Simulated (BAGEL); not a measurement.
# H2O2 (SMILES OO): RI-MP2/6-31G(d,p) (density fitting with svp-jkfit, cc-pvdz-ri for correlation, spherical functions)

What is the energy change on altering one bond length of H2O2 at RI-MP2/6-31G** (density fitting with svp-jkfit, cc-pvdz-ri for correlation, spherical functions)? 

The results are computed with BAGEL 1.2.2.

5 further runs of the same task are left out: 2 that didn't finish, 3 set aside as unsound or not needed.

### Step 1. The molecule

H2O2 has 4 atoms, charge 0, and is taken as a singlet. SMILES: `OO`. The coordinates come from a PBE0-D4/def2-TZVP relaxation.

Bond lengths: O1–O2 1.426 Å, O1–H3 0.965 Å, O2–H4 0.965 Å. Angles: O1–O2–H4 101.1°, O2–O1–H3 101.1°.

### Step 2. The energy at RI-MP2/6-31G(d,p) (density fitting with svp-jkfit, cc-pvdz-ri for correlation, spherical functions)

mp2.json reads:

```json
{ "bagel": [

{
  "title": "molecule",
  "basis": "6-31gss.json",
  "df_basis": "svp-jkfit",
  "angstrom": false,
  "finite_nucleus": true,
  "geometry": [
    { "atom": "O", "xyz": [ -0.91991868, -1.09811985,  0.05782562 ] },
    { "atom": "O", "xyz": [  0.09127377,  1.37647651,  0.39098434 ] },
    { "atom": "H", "xyz": [  0.35224495, -2.11082408,  0.88325799 ] },
    { "atom": "H", "xyz": [  0.47639996,  1.83265640, -1.33206795 ] }
  ]
},
{
  "title": "hf",
  "maxiter": 80
},
{
  "title": "mp2",
  "ncore": 2,
  "aux_basis": "cc-pvdz-ri"
}

]}
```

The basis set 6-31G** is read from a file made from the Basis Set Exchange's data (not shown).

Command:

```
$ BAGEL_NUM_THREADS=1 BAGEL mp2.json > mp2.out
```

Standard output:

```text
* using 1 threads per process

  ===============================================================
  ===============================================================

  *** Geometry ***

  { "atom" : "O", "xyz" : [     -0.919919,     -1.098120,      0.057826 ] },
  { "atom" : "O", "xyz" : [      0.091274,      1.376477,      0.390984 ] },
  { "atom" : "H", "xyz" : [      0.352245,     -2.110824,      0.883258 ] },
  { "atom" : "H", "xyz" : [      0.476400,      1.832656,     -1.332068 ] },

  Number of auxiliary basis functions:      190

  Since a DF basis is specified, we compute 2- and 3-index integrals:
    o Being stored without compression. Storage requirement is 0.002 GB

  Number of basis functions:       38
  Number of electrons      :       18

    * METHOD: MOLECULE                             0.02

  *** RHF ***

  === Nuclear Repulsion ===
    37.2831187503

      * DIIS with orbital gradients will be used.

  === RHF iteration (6-31gss.json) ===
      0       -150.69760881          0.02677624           0.00
      1       -150.76103709          0.01085315           0.00
      2       -150.77348996          0.00187816           0.00
      3       -150.77388041          0.00038118           0.00
      4       -150.77390558          0.00009034           0.00
      5       -150.77390805          0.00002394           0.00
      6       -150.77390827          0.00000856           0.00
      7       -150.77390831          0.00000329           0.00
      8       -150.77390831          0.00000135           0.00
      9       -150.77390831          0.00000037           0.00
     10       -150.77390831          0.00000007           0.00
     11       -150.77390831          0.00000001           0.00
     12       -150.77390831          0.00000000           0.00
    * SCF iteration converged.

    * Permanent dipole moment:
           (   -0.673435,     0.226120,     0.364732) a.u.

    * METHOD: HF                                   0.04

  *** RHF ***

  === Nuclear Repulsion ===
    37.2831187503

      * DIIS with orbital gradients will be used.

  === RHF iteration (6-31gss.json) ===
      0       -150.77390831          0.00000000           0.00
    * SCF iteration converged.

    * Permanent dipole moment:
           (   -0.673435,     0.226120,     0.364732) a.u.

  === DF-MP2 calculation ===

    * freezing 2 orbitals
  Number of auxiliary basis functions:      140

  Since a DF basis is specified, we compute 2- and 3-index integrals:
    o Being stored without compression. Storage requirement is 0.002 GB

  Number of basis functions:       38
  Number of electrons      :       18

    * 3-index integral transformation done
    * assembly done

      MP2 correlation energy:   -0.3715327523      0.01

      MP2 total energy:       -151.1454410651

    * METHOD: MP2                                  0.02

  ===============================================================
```

Run time: 0.36 s. Hardware: 1 thread of Intel Xeon 6975P-C (Granite Rapids), shared host; peak memory 0.18 GiB.

### Step 3. The distorted shape, same level

input.json reads:

```json
{ "bagel": [

{
  "title": "molecule",
  "basis": "6-31gss.json",
  "df_basis": "svp-jkfit",
  "finite_nucleus": "true",
  "geometry": [
    { "atom": "O", "xyz": [    -1.17268655,    -1.71669524,    -0.02545461 ] },
    { "atom": "O", "xyz": [     0.09127377,     1.37647651,     0.39098434 ] },
    { "atom": "H", "xyz": [     0.09947707,    -2.72939947,     0.79997776 ] },
    { "atom": "H", "xyz": [     0.47639996,     1.83265640,    -1.33206795 ] }
  ]
},

{ "title": "hf", "maxiter": 80 },

{ "title": "mp2", "ncore": 2, "aux_basis": "cc-pvdz-ri" }

]}
```

The basis set 6-31G** is read from a file made from the Basis Set Exchange's data (not shown).

Command:

```
$ BAGEL_NUM_THREADS=1 BAGEL input.json > input.out
```

Standard output:

```text
* using 1 threads per process

  ===============================================================
  ===============================================================

  *** Geometry ***

  { "atom" : "O", "xyz" : [     -1.172687,     -1.716695,     -0.025455 ] },
  { "atom" : "O", "xyz" : [      0.091274,      1.376477,      0.390984 ] },
  { "atom" : "H", "xyz" : [      0.099477,     -2.729399,      0.799978 ] },
  { "atom" : "H", "xyz" : [      0.476400,      1.832656,     -1.332068 ] },

  Number of auxiliary basis functions:      190

  Since a DF basis is specified, we compute 2- and 3-index integrals:
    o Being stored without compression. Storage requirement is 0.002 GB

  Number of basis functions:       38
  Number of electrons      :       18

    * METHOD: MOLECULE                             0.02

  *** RHF ***

  === Nuclear Repulsion ===
    31.8561617529

      * DIIS with orbital gradients will be used.

  === RHF iteration (6-31gss.json) ===
      0       -150.64268124          0.02610835           0.00
      1       -150.70326661          0.00979168           0.00
      2       -150.71476414          0.00162678           0.00
      3       -150.71510386          0.00031358           0.00
      4       -150.71512710          0.00011556           0.00
      5       -150.71513275          0.00004476           0.00
      6       -150.71513372          0.00001446           0.00
      7       -150.71513385          0.00000780           0.00
      8       -150.71513390          0.00000503           0.00
      9       -150.71513392          0.00000272           0.01
     10       -150.71513393          0.00000120           0.00
     11       -150.71513393          0.00000032           0.00
     12       -150.71513393          0.00000010           0.00
     13       -150.71513393          0.00000004           0.00
     14       -150.71513393          0.00000002           0.00
     15       -150.71513393          0.00000001           0.00
    * SCF iteration converged.

    * Permanent dipole moment:
           (   -0.683026,     0.229329,     0.369927) a.u.

    * METHOD: HF                                   0.07

  *** RHF ***

  === Nuclear Repulsion ===
    31.8561617529

      * DIIS with orbital gradients will be used.

  === RHF iteration (6-31gss.json) ===
      0       -150.71513393          0.00000001           0.00
    * SCF iteration converged.

    * Permanent dipole moment:
           (   -0.683026,     0.229329,     0.369927) a.u.

  === DF-MP2 calculation ===

    * freezing 2 orbitals
  Number of auxiliary basis functions:      140

  Since a DF basis is specified, we compute 2- and 3-index integrals:
    o Being stored without compression. Storage requirement is 0.002 GB

  Number of basis functions:       38
  Number of electrons      :       18

    * 3-index integral transformation done
    * assembly done

      MP2 correlation energy:   -0.3987117258      0.01

      MP2 total energy:       -151.1138456534

    * METHOD: MP2                                  0.02

  ===============================================================
```

Wall time 0.42 s (1 thread of Intel Xeon 6975P-C (Granite Rapids), shared host); peak memory 0.18 GiB.

### Step 4. Outcome

At RI-MP2/6-31G** (density fitting with svp-jkfit, cc-pvdz-ri for correlation, spherical functions), 2 core orbitals frozen:

| quantity | value |
| --- | --- |
| first shape: total energy | -151.14544 Eh |
| first shape: correlation energy (2 core orbitals frozen) | -371.5 mEh |
| distorted shape: total energy | -151.11385 Eh |
| distorted shape: correlation energy (2 core orbitals frozen) | -398.7 mEh |
| energy change with the O1–O2 bond stretched from 1.426 to 1.782 Å | 0.860 eV |

In words: With the O1–O2 bond stretched from 1.426 to 1.782 Å the energy rises by 0.86 eV (19.8 kcal/mol). The first shape isn't relaxed at this level, so the change isn't measured from a minimum.
